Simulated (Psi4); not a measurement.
**CH5B (BH2Me) at B3LYP/def2-TZVPP (sweep point 4)**

Aim: the vertical singlet–triplet gap of CH5B (BH2Me) at B3LYP/def2-TZVPP (sweep point 4), from 2 runs. 

The results are computed with Psi4 1.11.

### Step 1. The structure to begin with

CH5B has 7 atoms, charge 0, and is taken as a singlet. As SMILES, `[H]B([H])C`. The coordinates come from a GFN2-xTB relaxation.

Bond lengths: B1–C4 1.565 Å, B1–H2 1.170 Å, B1–H3 1.170 Å, C4–H5 1.093 Å, C4–H6 1.087 Å, C4–H7 1.088 Å. Angles: B1–C4–H5 107.0°, B1–C4–H6 114.5°, B1–C4–H7 113.9°, H2–B1–C4 120.0°, H3–B1–C4 120.6°, H5–C4–H6 106.4°, H5–C4–H7 105.8°, H6–C4–H7 108.6°, H2–B1–H3 119.4°.

### Step 2. A single-point energy at B3LYP/def2-TZVPP (sweep point 4)

Input file ch5b.in:

```
memory 1.6 GB

molecule {
  0 1
  B      0.444840     0.781100     0.006260
  H      1.614940     0.782320     0.008990
  H     -0.129680     1.798100    -0.061390
  C     -0.337160    -0.573970     0.039720
  H     -0.405600    -0.929380    -0.991140
  H     -1.358290    -0.496260     0.405500
  H      0.170950    -1.361910     0.592050
  symmetry c1
}

set {
  reference rks
  puream true
  scf_type pk
  dft_radial_points 99
  dft_spherical_points 590
}

E = energy("b3lyp/def2-TZVPP")
```

Run with:

```bash
$ psi4 -i ch5b.in -o ch5b.out -n 1
```

ch5b.out:

```text
[...]
  Running in c1 symmetry.
[...]
  Nuclear repulsion =   31.931012594416508
[...]
  Multiplicity = 1
[...]
  Nalpha       = 8
  Nbeta        = 8
[...]
    Number of basis functions: 132
[...]
   @RKS iter   1:   -65.66944768048184   -3.81358e-01   5.87069e-03 DIIS/ADIIS
[...]
   @RKS iter   7:   -65.97530146907262   -6.02262e-08   3.18503e-07 DIIS
[...]
    Orbital Energies [Eh]
    ---------------------
    Doubly Occupied:
       1A    -10.147827     2A     -6.745762     3A     -0.704974
       4A     -0.489709     5A     -0.418587     6A     -0.405954
       7A     -0.338135     8A     -0.328479
[...]
  @RKS Final Energy:   -65.97530146907262
   => Energetics <=
    Nuclear Repulsion Energy =             31.9310125944165080
    One-Electron Energy =                -150.0279672958066612
    Two-Electron Energy =                  61.3211995647011534
    DFT Exchange-Correlation Energy =      -9.1995463323836120
    Empirical Dispersion Energy =           0.0000000000000000
    VV10 Nonlocal Energy =                  0.0000000000000000
    Total Energy =                        -65.9753014690726189
[...]
 Multipole Moments:
 ------------------------------------------------------------------------------------
     Multipole            Electronic (a.u.)      Nuclear  (a.u.)        Total (a.u.)
 ------------------------------------------------------------------------------------
 L = 1.  Multiply by 2.5417464519 to convert [e a0] to [Debye]
 Dipole X            :          0.5169553           -0.6240675           -0.1071121
 Dipole Y            :          0.9376435           -1.1391485           -0.2015050
 Dipole Z            :          0.0904402           -0.1155367           -0.0250964
 Magnitude           :                                                    0.2295803
[...]
```

It took 27 s on 1 thread of Intel Xeon Platinum 8259CL at 2.50GHz (Skylake/Cascade Lake), shared host; peak memory 0.92 GiB.

### Step 3. The triplet at the same level

Input file input.in:

```
memory 1600 MB

molecule m {
  0 3
  B      0.444840     0.781100     0.006260
  H      1.614940     0.782320     0.008990
  H     -0.129680     1.798100    -0.061390
  C     -0.337160    -0.573970     0.039720
  H     -0.405600    -0.929380    -0.991140
  H     -1.358290    -0.496260     0.405500
  H      0.170950    -1.361910     0.592050
  units angstrom
  symmetry c1
}

set {
  basis                def2-TZVPP
  reference            uks
  puream               true
  scf_type             pk
  dft_radial_points    99
  dft_spherical_points 590
  maxiter              150
}

energy('b3lyp')
```

Run with:

```bash
$ psi4 -n 1 input.in input.out
```

input.out:

```text
[...]
  Running in c1 symmetry.
[...]
  Nuclear repulsion =   31.931012594416508
[...]
  Multiplicity = 3
[...]
  Nalpha       = 9
  Nbeta        = 7
[...]
    Number of basis functions: 132
[...]
   @UKS iter   1:   -65.44784712526376   -1.59757e-01   5.98915e-03 ADIIS/DIIS
[...]
   @UKS iter  13:   -65.77883529612976   -8.79961e-07   8.12136e-07 DIIS
[...]
   @S^2 Observed:                2.005563992E+00
[...]
    Orbital Energies [Eh]
    ---------------------
    Alpha Occupied:
       1A    -10.156196     2A     -6.731186     3A     -0.712684
       4A     -0.547279     5A     -0.454872     6A     -0.408973
       7A     -0.386898     8A     -0.349698     9A     -0.143910
    Alpha Virtual:
      10A      0.031672    11A      0.067777    12A      0.076261
      13A      0.091437    14A      0.117707    15A      0.128709
      16A      0.148464    17A      0.166965    18A      0.181794
      19A      0.206243    20A      0.235338    21A      0.252829
      22A      0.332073    23A      0.385592    24A      0.391886
      25A      0.408377    26A      0.410751    27A      0.424456
[...]
  @UKS Final Energy:   -65.77883529612976
   => Energetics <=
    Nuclear Repulsion Energy =             31.9310125944165080
    One-Electron Energy =                -149.7550198494476206
    Two-Electron Energy =                  61.1872810690910711
    DFT Exchange-Correlation Energy =      -9.1421091101897147
    Empirical Dispersion Energy =           0.0000000000000000
    VV10 Nonlocal Energy =                  0.0000000000000000
    Total Energy =                        -65.7788352961297562
[...]
 Multipole Moments:
 ------------------------------------------------------------------------------------
     Multipole            Electronic (a.u.)      Nuclear  (a.u.)        Total (a.u.)
 ------------------------------------------------------------------------------------
 L = 1.  Multiply by 2.5417464519 to convert [e a0] to [Debye]
 Dipole X            :          0.5207512           -0.6240675           -0.1033162
 Dipole Y            :          1.0226985           -1.1391485           -0.1164499
 Dipole Z            :          0.0923673           -0.1155367           -0.0231693
 Magnitude           :                                                    0.1573901
[...]
```

Wall time 64 s (1 thread of Intel Xeon Platinum 8259CL at 2.50GHz (Skylake/Cascade Lake), shared host); peak memory 0.92 GiB.

### Step 4. Results

At B3LYP/def2-TZVPP (sweep point 4):

| quantity | value |
| --- | --- |
| singlet: total energy | -65.97530 Eh |
| singlet: dipole moment | 0.58 D |
| singlet: HOMO energy | -8.94 eV |
| singlet: LUMO energy | -1.53 eV |
| singlet: HOMO–LUMO gap | 7.41 eV |
| triplet: total energy | -65.77884 Eh |
| triplet: dipole moment | 0.40 D |
| triplet: HOMO energy (highest over α and β) | -3.92 eV |
| triplet: ⟨S²⟩ | 2.006 |
| vertical energy of the triplet above the singlet | 5.346 eV |

At this shape the triplet lies 5.35 eV (516 kJ/mol) above the singlet.
